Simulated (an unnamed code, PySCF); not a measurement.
C4H8 (SMILES C1CCC1): properties at several levels of theory

```
quantity                              value                                                                             level  conditions
--------------------------  ---------------  --------------------------------------------------------------------------------  ----------
dipole moment                        0.00 D                                                           M06-2X/def2-TZVP, PySCF         [1]
dipole moment                        0.00 D                                                              PBE/def2-TZVP, PySCF         [1]
highest occupied level             -9.80 eV                                                           M06-2X/def2-TZVP, PySCF         [1]
highest occupied level             -7.23 eV                                                              PBE/def2-TZVP, PySCF         [1]
mean static polarisability       46.5 bohr³                                                           M06-2X/def2-TZVP, PySCF         [1]
mean static polarisability       48.4 bohr³                                                              PBE/def2-TZVP, PySCF         [1]
orbital gap                        11.78 eV                                                           M06-2X/def2-TZVP, PySCF         [1]
orbital gap                         7.78 eV                                                              PBE/def2-TZVP, PySCF         [1]
atomisation energy          1151.4 kcal/mol  CCSD(T)/CBS(cc-pVTZ,cc-pVQZ) + [CCSDT(Q) - CCSD(T)]/cc-pVDZ + core + X2C, unnamed        [2]
atomisation energy De       1148.6 kcal/mol                         RI-MP2/CBS(cc-pVTZ,cc-pVQZ)+[CCSD(T)-MP2]/cc-pVTZ, unnamed        [3]
```

[1] gas phase, geometry PBE0-D3(BJ)/def2-SVP. [2] electronic, to ground-state atoms. No spin-orbit coupling. [3] geometry B3LYP-D3(BJ)/def2-TZVP (unnamed code). Frozen core, no spin-orbit coupling.

Each value carries the errors of the level beside it; levels differ from row to row.
